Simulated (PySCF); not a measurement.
**SiH4S (Si(SH)H3) at r2SCAN/STO-6G**

What is the vertical ionisation energy of SiH4S (Si(SH)H3) at r2SCAN/STO-6G? 

The results are computed with PySCF 2.14.0.

5 further runs of the same task are left out: 5 set aside as unsound or not needed.

## (1) Starting point

The species is SiH4S (6 atoms), meant as a singlet with charge 0. SMILES: `[H][Si]([H])([H])S`. The coordinates come from a GFN2-xTB relaxation.

Bond lengths: Si1–S2 2.147 Å, S2–H3 1.325 Å, Si1–H4 1.452 Å, Si1–H5 1.457 Å, Si1–H6 1.458 Å. Angles: Si1–S2–H3 97.0°, S2–Si1–H4 103.2°, S2–Si1–H5 107.7°, S2–Si1–H6 107.7°, H4–Si1–H5 113.2°, H4–Si1–H6 113.1°, H5–Si1–H6 111.3°.

## (2) A single-point energy at r2SCAN/STO-6G

The input, calc.py:

```python
from pyscf import gto, dft

mol = gto.M(
    atom='''
Si       0.201210      -0.014540      -0.544580
S        0.253720       0.019820       1.601470
H       -1.056810       0.059910       1.795240
H        1.606010      -0.020690      -0.909950
H       -0.503230       1.180600      -0.990160
H       -0.500900      -1.225100      -0.952020
''',
    basis='sto-6g',
    verbose=3,
    spin=0,
    max_memory=1860,
)

myscf = dft.RKS(mol, xc='r2scan')
myscf.grids.level = 5
myscf.conv_tol = 1e-10
myscf.kernel()
if not myscf.converged:
    myscf = myscf.newton().run(myscf.mo_coeff, myscf.mo_occ)

etot = myscf.e_tot
print('E = %.10f Eh' % etot)
```

Started as:

```console
$ OMP_NUM_THREADS=1 python calc.py
```

The log of the run:

```text
converged SCF energy = -687.610950340364
E = -687.6109503404 Eh
```

It took 5.1 s on 1 thread of Arm Neoverse V1, shared host; peak memory 0.21 GiB.

## (3) The doublet cation, same level

The input, calc.py:

```python
from pyscf import gto, dft

mol = gto.M(
    atom='''
Si     0.380232    -0.027477    -1.029107
S      0.479461     0.037454     3.026340
H     -1.997081     0.113213     3.392512
H      3.034919    -0.039098    -1.719556
H     -0.950967     2.231011    -1.871131
H     -0.946564    -2.315103    -1.799057
''',
    basis='sto-6g',
    unit='bohr',
    max_memory=1860,
    verbose=4,
    spin=1,
    charge=1,
)

mf = dft.UKS(mol)
mf.xc = 'r2scan'
mf.conv_tol = 1e-10
mf.grids.level = 5
mf.kernel()
if not mf.converged:
    mf = mf.newton().run(mf.mo_coeff, mf.mo_occ)

etot = mf.e_tot
print('E = %.10f Eh' % etot)
```

Started as:

```console
$ OMP_NUM_THREADS=1 python calc.py
```

The log of the run:

```text
PySCF version 2.14.0

[... 99 lines left out ...]
converged SCF energy = -687.358010164768  <S^2> = 0.75309803  2S+1 = 2.0030956
E = -687.3580101648 Eh
```

It took 9.6 s on 1 thread of Arm Neoverse V1, shared host; peak memory 0.23 GiB.

## (4) What came out

At r2SCAN/STO-6G:

| quantity | value |
| --- | --- |
| singlet SiH4S: total energy | -687.61095 Eh |
| singlet SiH4S: dipole moment | 1.30 D |
| singlet SiH4S: HOMO energy | -2.25 eV |
| singlet SiH4S: LUMO energy | 5.49 eV |
| singlet SiH4S: HOMO–LUMO gap | 7.74 eV |
| doublet cation: total energy | -687.35801 Eh |
| doublet cation: HOMO energy (highest over α and β) | -13.53 eV |
| doublet cation: LUMO energy (lowest over α and β) | -11.07 eV |
| doublet cation: ⟨S²⟩ | 0.753 |
| vertical ionisation energy (to the doublet cation) | 6.883 eV |

**Reading.** The vertical ionisation energy comes to 6.88 eV (664 kJ/mol). −ε(HOMO) before ionisation, 2.25 eV, is 4.63 eV below this ionisation energy. In a minimal basis such a difference can be off by several eV, whatever the method. Mulliken charges (singlet SiH4S) run from -0.12 on H6 to +0.49 on Si1; they depend strongly on the basis.
